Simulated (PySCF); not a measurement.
Isomers of C6H12. Theory: PBE0-D3(BJ)/def2-TZVP geometry optimisation, gas phase (PySCF). Energies are electronic, without zero-point or thermal terms, for one conformer each. No frequencies were run at this level. Point groups hold within 0.08 Å.

Question: Order them by energy at this level, lowest first, and give relative energies in kcal/mol.
A. `[CH2:1]=[CH:2][CH2:3][CH2:4][CH2:5][CH3:6]` with C1–C2–C3–C4 -119°, C2–C3–C4–C5 -178°, C3–C4–C5–C6 180°
B. `[CH3:1][CH:2]1[CH2:3][CH2:4][CH2:5][CH2:6]1` with C1–C2–C3–C4 135°, C2–C3–C4–C5 16°, C3–C4–C5–C6 -36°, C4–C5–C6–C2 42° (methylcyclopentane)
C. `[CH2:1]=[CH:2][CH2:3][CH:4]([CH3:5])[CH3:6]` with C1–C2–C3–C4 -120°, C2–C3–C4–C5 63° (4-methyl-1-pentene)
D. `[CH3:1][CH2:2]/[CH:3]=[CH:4]/[CH2:5][CH3:6]` with C1–C2–C3–C4 -119°, C3–C4–C5–C6 -119° (trans-3-hexene)
E. `[CH2:1]1[CH2:2][CH2:3][CH2:4][CH2:5][CH2:6]1` with C6–C1–C2–C3 -55°, C1–C2–C3–C4 55°, C2–C3–C4–C5 -55°, C3–C4–C5–C6 55°

Answer: E (0.0), B (5.0), D (21.5), C (23.1), A (24.2).

As drawn, the highest has a C=C bond outside aromatic rings, which the lowest lacks. Neighbours under 2.5 kcal/mol apart (CC/C=C/CC and C=CCC(C)C; C=CCC(C)C and C=CCCCC) can change places with a better method, another conformer or zero-point energy.

```tsv
SMILES	E (Eh)	E rel (kcal/mol)	dipole (D)	point group	A, B, C (MHz)
C1CCCCC1	-235.68076	0.0	0.00	D3d	4358, 4355, 2490
CC1CCCC1	-235.67274	5.0	0.11	C1	6137, 3009, 2285
CC/C=C/CC	-235.64650	21.5	0.01	C2	9427, 1372, 1296
C=CCC(C)C	-235.64402	23.1	0.40	C1	6872, 1993, 1714
C=CCCCC	-235.64222	24.2	0.47	C1	13637, 1260, 1237
```

How do the relative energies change in single points at PBE0/pcSseg-2 (no added dispersion term) on the same geometries?

| SMILES | PBE0-D3(BJ)/def2-TZVP (kcal/mol) | PBE0/pcSseg-2 (kcal/mol) | shift |
| --- | --- | --- | --- |
| C1CCCCC1 | 0.0 | 0.0 | 0.0 |
| CC1CCCC1 | 5.0 | 4.7 | -0.3 |
| CC/C=C/CC | 21.5 | 20.0 | -1.5 |
| C=CCC(C)C | 23.1 | 22.3 | -0.8 |
| C=CCCCC | 24.2 | 22.7 | -1.5 |

Each column counts from its own lowest isomer. The order is unchanged; the largest shift is 1.5 kcal/mol.

Wall time of the runs with 18 atoms in the input: PBE0/pcSseg-2 NMR shielding (5 runs), 39 s to 3.5 min each; PBE0-D3(BJ)/def2-TZVP geometry optimisation (5 runs), 2.3 to 8 min each. They ran on 2 threads of various AMD EPYC and Intel Xeon processors. Each time covers all that its run computed. The hosts were shared, so the times are rough.
